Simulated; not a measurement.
Reactions of `CC1=NCCO1`.

Computed with an electronic-structure code on PBE0-D4/def2-TZVP structures; ΔE is electronic, products minus reactants. CCSD(T)/CBS adds triple-zeta CCSD(T) − MP2 to the extrapolated MP2 energy (def2 sets, frozen cores). This one scheme is used for every species, atoms too. Double bonds are as drawn, so ΔE can hold a change between cis and trans. Functionals use def2-TZVPP. B3LYP here is the variant with VWN-RPA as its local correlation; programs differ in this. No spin–orbit coupling; open shells (•) take unrestricted orbitals. Spin–orbit coupling would lower the free atoms: a little for C, O. One conformer a species, not always the lowest.

```csv
reaction,HF/CBS(def2) (kJ/mol),B3LYP-D4 (kJ/mol),CCSD(T)/CBS(def2) (kJ/mol)
`CC1=NCCO1` + H₂ → `C1=NCCO1` + CH₄,-52,-39,-38
`CC1=NCCO1` → `C1=NCCO1` + `[CH2]` (triplet),322,459,465
`CC1=NCCO1` → `CN/C=C/C=O`,44,27,55
`CC1=NCCO1` → `C/C=N/C(C)=O`,-13,-11,4
`CC1=NCCO1` → `C#CCNCO`,190,194,187
`CC1=NCCO1` → 4 C• + 7 H• + N• + O•,3884,5470,5453
`CC1=NCCO1` → `CC1C=NCO1`,46,49,45
`CC1=NCCO1` → `C=C(C)C(N)=O`,-35,-45,-33
`CC1=NCCO1` + `C#CN` → `C#CNC` + `C1=NCCO1`,57,56,59
`CC1=NCCO1` → `O=C1CCCN1`,-78,-80,-76
```

Largest T1 diagnostic: 0.015, for `CN/C=C/C=O`.

Wall-clock times of runs on species here (2 to 13 atoms): PBE0-D4/def2-TZVPP single point (13 runs), 0.05 to 3.9 s each; CCSD(T)/def2-TZVPP single point (13 runs), 0.1 s to 6.9 min each. They ran on 2 to 4 threads of various AMD EPYC and Arm Neoverse processors (where recorded). Some hosts were shared, so the times are rough. The program was a development build.
